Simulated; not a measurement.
A run for the program: U-CCSD(T)/cc-pVDZ on BeH, 2S+1 = 2, a point of a bond scan (R = 5.390 Å).

Input:
```yaml
crystal:
  periodic: [false, false, false]
  atoms:
    - {symbol: Be, position_ang: [-0.00000000, -0.00000000, -0.26948438]}
    - {symbol: H, position_ang: [0.00000000, 0.00000000, 5.12020322]}
basis:
  gaussian:
    orbitals: cc-pVDZ
magnetization: {spin_polarized: true, initial_magnetization: 1}
correlation: {method: ccsd_t, electrons: outside_noble_gas}
scf: {omitted_lower_state_checks: [cluster_reference]}
```

Program output:

```
WARN dft: RAYON_NUM_THREADS=1 ignored (pool sized by the plan → 1); use --threads N
Functional definition: HF
these checks for a lower state are left out or cut short: cluster_reference
integrals: 0.00 GiB planned
172 factors; integrals over basis functions are off by at most 6.2e-4 eV
mean field: 0.04 GiB planned
mean field evaluation 1: about -409.9416 eV, gradient 3.4e0 eV
mean field evaluation 2: about -409.9416 eV, gradient 3.4e0 eV
mean field evaluation 4: about -410.1192 eV, gradient 1.2e-1 eV
mean field evaluation 8: about -410.1197 eV, gradient 1.8e-3 eV
mean field evaluation 16: about -410.1256 eV, gradient 1.6e-1 eV
mean field evaluation 32: about -408.4767 eV, gradient 1.7e-6 eV
mean field evaluation 64: about -410.1272 eV, gradient 2.2e-3 eV
mean field evaluation 96: about -410.1272 eV, gradient 7.3e-3 eV
mean field evaluation 128: about -410.1260 eV, gradient 6.0e-2 eV
mean field evaluation 160: about -410.1269 eV, gradient 9.4e-5 eV
mean field evaluation 192: about -410.1270 eV, gradient 1.3e-3 eV
mean field evaluation 224: about -408.4760 eV, gradient 2.6e-1 eV
mean field -410.12722537 eV, -15.0718975382 hartree, gradient 2.1e-6 eV, S^2 0.869936; 11 other end points of the search recorded, 0 dependent functions left out
1 core orbitals not correlated
reference -410.12722537 eV, -15.0718975382 hartree; 2, 1 occupied and 16, 17 virtual orbitals, 172 factors
second order -0.60665171 eV of doubles, -0.00000000 eV of singles
coupled cluster: 0.04 GiB planned
cycle   1  -0.84152192 eV  change   -2.3e-1 eV  update   7.7e-2
cycle   2  -1.09902247 eV  change   -2.6e-1 eV  update   5.2e-2
cycle   3  -1.17402090 eV  change   -7.5e-2 eV  update   2.6e-2
cycle   4  -1.21426464 eV  change   -4.0e-2 eV  update   1.1e-2
cycle   5  -1.19697760 eV  change    1.7e-2 eV  update   2.0e-3
cycle   6  -1.20398771 eV  change   -7.0e-3 eV  update   9.5e-4
cycle   7  -1.20337481 eV  change    6.1e-4 eV  update   1.3e-4
cycle   8  -1.20330821 eV  change    6.7e-5 eV  update   4.4e-5
cycle   9  -1.20343986 eV  change   -1.3e-4 eV  update   2.9e-5
cycle  10  -1.20348447 eV  change   -4.5e-5 eV  update   9.2e-6
cycle  11  -1.20349060 eV  change   -6.1e-6 eV  update   1.5e-6
cycle  12  -1.20349016 eV  change    4.4e-7 eV  update   4.3e-7
coupled cluster: 0.04 GiB planned
perturbative correction -0.00001519 eV, -0.0000005583 hartree
Total energy: -411.33073072 eV, -15.1161255442 hartree
Checks for a lower state left out: cluster_reference
```

The run converged. Its determinant has ⟨S²⟩ = 0.87, a mixture of spin states.

Cost: roughly 0.5 core-seconds.
